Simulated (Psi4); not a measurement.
# [BH4]− (borohydride) at RPBE-D3(BJ)+ATM/6-311G(2df,2pd) (density fitting)

Aim: the vertical electron affinity of [BH4]− (borohydride) at RPBE-D3(BJ)+ATM/6-311G(2df,2pd) (density fitting), from 2 runs. 

Program for the calculation: Psi4 1.11.

4 further runs of the same task are left out: 1 that didn't finish, 3 set aside as unsound or not needed.

### Step 1. The system as given

[BH4]−: 5 atoms, total charge -1, spin state singlet. SMILES: `[BH4-]`. The shape is that of a GFN2-xTB optimisation.

Bond lengths: B1–H2 1.228 Å, B1–H3 1.229 Å, B1–H4 1.229 Å, B1–H5 1.229 Å. Angles: H2–B1–H3 109.5°, H2–B1–H4 109.5°, H2–B1–H5 109.5°, H3–B1–H4 109.5°, H3–B1–H5 109.4°, H4–B1–H5 109.5°.

### Step 2. The energy at RPBE-D3(BJ)+ATM/6-311G(2df,2pd) (density fitting)

The input, calc.inp:

```
memory 1600 mb

molecule system {
  -1 1
  B      0.000100     0.000170    -0.000110
  H      0.683660     0.997010     0.217690
  H      0.726340    -0.988490    -0.067070
  H     -0.600410     0.139700    -1.063360
  H     -0.809690    -0.148380     0.912850
}

set basis 6-311G(2df,2pd)
set scf_type disk_df

energy("rpbe-d3bjatm")
```

The run is started by

```bash
$ psi4 -n 1 calc.inp calc.out
```

calc.out:

```text
[...]
  Running in c1 symmetry.
[...]
  Nuclear repulsion =   10.195336356447260
[...]
  Multiplicity = 1
[...]
  Nalpha       = 5
  Nbeta        = 5
[...]
    Number of basis functions: 86
[...]
   @DF-RKS iter   1:   -26.93216488463706   -1.85381e-01   7.99834e-03 DIIS/ADIIS
[...]
   @DF-RKS iter   7:   -27.27276456983929   -2.10481e-09   7.34863e-08 DIIS
[...]
    Orbital Energies [Eh]
    ---------------------
    Doubly Occupied:
       1A     -6.194653     2A     -0.194754     3A     -0.015098
       4A     -0.015057     5A     -0.014906
[...]
  @DF-RKS Final Energy:   -27.27276456983929
   => Energetics <=
    Nuclear Repulsion Energy =             10.1953363564472603
    One-Electron Energy =                 -57.8905205158681611
    Two-Electron Energy =                  26.1622835180635640
    DFT Exchange-Correlation Energy =      -5.7326150143372470
    Empirical Dispersion Energy =          -0.0072489141447025
    VV10 Nonlocal Energy =                  0.0000000000000000
    Total Energy =                        -27.2727645698392891
[...]
 Multipole Moments:
 ------------------------------------------------------------------------------------
     Multipole            Electronic (a.u.)      Nuclear  (a.u.)        Total (a.u.)
 ------------------------------------------------------------------------------------
 L = 1.  Multiply by 2.5417464519 to convert [e a0] to [Debye]
 Dipole X            :          0.0013761           -0.0003751            0.0010010
 Dipole Y            :          0.0011254           -0.0006301            0.0004953
 Dipole Z            :         -0.0006040            0.0004126           -0.0001915
 Magnitude           :                                                    0.0011331
[...]
```

Run time: 6.3 s. Hardware: 1 thread of AMD EPYC 7B13 (Zen 3), shared host; peak memory 0.49 GiB.

### Step 3. Doublet [BH4]2−, same level

The input, job.in:

```
memory 1600 mb

molecule {
  -2 2
  B      0.000100     0.000170    -0.000110
  H      0.683660     0.997010     0.217690
  H      0.726340    -0.988490    -0.067070
  H     -0.600410     0.139700    -1.063360
  H     -0.809690    -0.148380     0.912850
}

set {
  basis     6-311G(2df,2pd)
  reference uks
  scf_type  disk_df
}

result, w = energy("rpbe-d3bjatm", return_wfn=True)
```

The run is started by

```bash
$ psi4 job.in job.out -n 1
```

job.out:

```text
[...]
  Running in c1 symmetry.
[...]
  Nuclear repulsion =   10.195336356447260
[...]
  Multiplicity = 2
[...]
  Nalpha       = 6
  Nbeta        = 5
[...]
    Number of basis functions: 86
[...]
   @DF-UKS iter   1:   -26.26040085594141    4.86383e-01   1.02014e-02 ADIIS/DIIS
[...]
   @DF-UKS iter   8:   -26.94447324203998   -6.17716e-08   5.91565e-07 DIIS
[...]
   @S^2 Observed:                7.529293782E-01
[...]
    Orbital Energies [Eh]
    ---------------------
    Alpha Occupied:
       1A     -5.984484     2A      0.001120     3A      0.178152
       4A      0.178186     5A      0.178334     6A      0.396215
    Alpha Virtual:
       7A      0.459334     8A      0.459358     9A      0.459383
      10A      0.593422    11A      0.593434    12A      0.593504
      13A      0.778279    14A      0.778341    15A      0.792108
      16A      0.792201    17A      0.792365    18A      0.840800
      19A      0.866197    20A      1.122233    21A      1.122317
      22A      1.122442    23A      1.190969    24A      1.191196
      25A      1.191259    26A      1.385950    27A      1.386057
[...]
  @DF-UKS Final Energy:   -26.94447324203998
   => Energetics <=
    Nuclear Repulsion Energy =             10.1953363564472603
    One-Electron Energy =                 -59.5247255475627099
    Two-Electron Energy =                  28.2701067244341822
    DFT Exchange-Correlation Energy =      -5.8779418612140040
    Empirical Dispersion Energy =          -0.0072489141447025
    VV10 Nonlocal Energy =                  0.0000000000000000
    Total Energy =                        -26.9444732420399795
[...]
 Multipole Moments:
 ------------------------------------------------------------------------------------
     Multipole            Electronic (a.u.)      Nuclear  (a.u.)        Total (a.u.)
 ------------------------------------------------------------------------------------
 L = 1.  Multiply by 2.5417464519 to convert [e a0] to [Debye]
 Dipole X            :          0.0010029           -0.0003751            0.0006279
 Dipole Y            :          0.0015057           -0.0006301            0.0008756
 Dipole Z            :         -0.0010493            0.0004126           -0.0006368
 Magnitude           :                                                    0.0012515
[...]
```

Wall time 7.8 s (1 thread of AMD EPYC 7B13 (Zen 3), shared host); peak memory 0.49 GiB.

### Step 4. Summary of results

Level: RPBE-D3(BJ)+ATM/6-311G(2df,2pd) (density fitting).

| quantity | value |
| --- | --- |
| singlet [BH4]−: total energy | -27.27276 Eh |
| singlet [BH4]−: HOMO energy | -0.41 eV |
| singlet [BH4]−: LUMO energy | 7.05 eV |
| singlet [BH4]−: HOMO–LUMO gap (to an unbound level, set by the basis) | 7.45 eV |
| singlet [BH4]−: dispersion energy | -19.03 kJ/mol |
| doublet [BH4]2−: total energy | -26.94447 Eh |
| doublet [BH4]2−: HOMO energy (highest over α and β) | 10.78 eV |
| doublet [BH4]2−: LUMO energy (lowest over α and β) | 11.64 eV |
| doublet [BH4]2−: dispersion energy | -19.03 kJ/mol |
| doublet [BH4]2−: ⟨S²⟩ | 0.753 |
| vertical electron affinity (to the doublet dianion) | -8.933 eV |

In words: The dianion lies 8.93 eV (206 kcal/mol) above the anion: the electron isn't bound at this level, and such a value depends on the basis. Without diffuse functions anions come out too high. 
